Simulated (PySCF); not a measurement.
**One shape, several levels: CH3NO (SMILES CN=O)**

We compute a comparison of 6 runs (HF/STO-3G, HF/3-21G, PBE/def2-TZVP, PBE0/def2-TZVP, r2SCAN/def2-TZVP, CCSD(T)/def2-TZVP) of CH3NO. Input form: a Python script.

The calculation is run with PySCF 2.14.0.

3 further runs of the same task are left out: 3 set aside as unsound or not needed.

## Step 1: The system as given

The species is CH3NO (6 atoms), meant as a singlet with charge 0. As SMILES, `CN=O`. The coordinates come from a GFN2-xTB relaxation.

Bond lengths: C1–N2 1.438 Å, N2–O3 1.210 Å, C1–H4 1.091 Å, C1–H5 1.091 Å, C1–H6 1.094 Å. Angles: C1–N2–O3 117.1°, N2–C1–H4 106.6°, N2–C1–H5 106.6°, N2–C1–H6 114.1°, H4–C1–H5 106.8°, H4–C1–H6 111.2°, H5–C1–H6 111.2°.

## Step 2: The energy at HF/STO-3G (run 1)

job.py

```python
from pyscf import gto

mol = gto.M(
    atom='''
C     -0.318513     0.553690    -0.480047
N     -0.168658    -1.713793     1.011192
O      1.807882    -2.126093     2.085899
H     -0.818062    -0.031369    -2.393055
H     -1.915370     1.634915     0.249179
H      1.412703     1.682650    -0.473206
''',
    max_memory=1860,
    verbose=3,
    unit='bohr',
    basis='sto-3g',
    spin=0,
)

hf = mol.RHF()
hf.conv_tol = 1e-10
hf.kernel()
if not hf.converged:
    hf = hf.newton().run(hf.mo_coeff, hf.mo_occ)

energy = hf.e_tot
print('E(%s) = %.9f' % ('HF', energy))
```

Launch:

```console
$ OMP_NUM_THREADS=1 python job.py
```

Standard output:

```text
converged SCF energy = -166.645134216227
E(HF) = -166.645134216
```

It took 0.82 s on 1 thread of Arm Neoverse V1, shared host; peak memory 0.12 GiB.

## Step 3: The energy at HF/3-21G (run 2)

run.py

```python
from pyscf import gto, scf

mol = gto.M(
    atom='''
C     -0.318513     0.553690    -0.480047
N     -0.168658    -1.713793     1.011192
O      1.807882    -2.126093     2.085899
H     -0.818062    -0.031369    -2.393055
H     -1.915370     1.634915     0.249179
H      1.412703     1.682650    -0.473206
''',
    max_memory=1860,
    basis='3-21g',
    spin=0,
    unit='bohr',
    verbose=4,
)

myscf = scf.RHF(mol)
myscf.conv_tol = 1e-10
myscf.kernel()
if not myscf.converged:
    myscf = myscf.newton().run(myscf.mo_coeff, myscf.mo_occ)

energy = myscf.e_tot
print(f'total energy: {energy:.8f} hartree')
```

Launch:

```console
$ OMP_NUM_THREADS=1 python run.py
```

Standard output:

```text
PySCF version 2.14.0

[... 62 lines left out ...]
converged SCF energy = -167.861407367617
total energy: -167.86140737 hartree
```

Wall time 0.68 s (1 thread of Arm Neoverse V1, shared host); peak memory 0.1 GiB.

Runs 3 to 5 aren't shown in full; the table further down has their settings and results.

## Step 4: A single-point energy at CCSD(T)/def2-TZVP (run 6)

run.py

```python
from pyscf import gto, scf, cc

system = gto.Mole()
system.atom = '''
C       -0.168550       0.293000      -0.254030
N       -0.089250      -0.906900       0.535100
O        0.956690      -1.125080       1.103810
H       -0.432900      -0.016600      -1.266350
H       -1.013570       0.865160       0.131860
H        0.747570       0.890420      -0.250410
'''
system.basis = 'def2-tzvp'
system.charge = 0
system.max_memory = 1860
system.verbose = 4
system.build()

mf = scf.RHF(system)
mf.conv_tol = 1e-10
mf.kernel()
if not mf.converged:
    mf = mf.newton().run(mf.mo_coeff, mf.mo_occ)

mycc = cc.CCSD(mf, frozen=3)
mycc.kernel()
e_t = mycc.ccsd_t()
energy = mycc.e_tot + e_t
print(f'total energy: {energy:.8f} hartree')
```

Launch:

```console
$ OMP_NUM_THREADS=1 python run.py
```

Standard output:

```text
PySCF version 2.14.0

[... 64 lines left out ...]
converged SCF energy = -168.897684748134
[... 12 lines left out ...]
Init t2, MP2 energy = -169.494247384273  E_corr(MP2) -0.5965626361392
[... 15 lines left out ...]
CCSD converged
[... 2 lines left out ...]
total energy: -169.53836894 hartree
```

It took 72 s on 1 thread of Arm Neoverse V1, shared host; peak memory 0.86 GiB.

## Step 5: Overview of the runs

```
run              level  integration grid  frozen core orbitals  energy (Eh)  dipole moment (D) of the reference  HOMO energy (eV)  LUMO energy (eV)  wall time
  1          HF/STO-3G                 –                     –  -166.645134                                1.86             -8.25              6.50     0.82 s
  2           HF/3-21G                 –                     –  -167.861407                                2.98            -10.67              3.19     0.68 s
  3      PBE/def2-TZVP                 5                     –  -169.675878                                2.53             -4.96             -3.60       17 s
  4     PBE0/def2-TZVP                 5                     –  -169.671783                                2.61             -6.66             -2.28       17 s
  5   r2SCAN/def2-TZVP                 5                     –  -169.770426                                2.60             -5.26             -3.42       37 s
  6  CCSD(T)/def2-TZVP                 –                     3  -169.538369                                2.82            -11.05              2.68       72 s
```

## Step 6: Results

```
                                          quantity          value
                               run 6: total energy  -169.53837 Eh
       run 6: dipole moment (Hartree–Fock density)         2.82 D
        run 6: HOMO energy (Hartree–Fock orbitals)      -11.05 eV
        run 6: LUMO energy (Hartree–Fock orbitals)        2.68 eV
      run 6: HOMO–LUMO gap (Hartree–Fock orbitals)       13.72 eV
run 6: correlation energy (3 core orbitals frozen)     -640.7 mEh
                             run 6: (T) correction     -26.86 mEh
                              run 6: T1 diagnostic          0.016
```

What this shows: Over runs 1, 2, 3, 4, 5 the dipole moment (its size) runs from 1.86 D (HF/STO-3G) to 2.98 D (HF/3-21G). Over runs 1, 2, 3, 4, 5 the HOMO–LUMO gap runs from 1.36 eV (PBE/def2-TZVP) to 14.74 eV (HF/STO-3G). The two ends differ in method and basis. Totals of different functionals can't be ranked against each other. In run 1 the basis is minimal, so the values are rough. All runs together took 2.4 min, the longest 72 s.
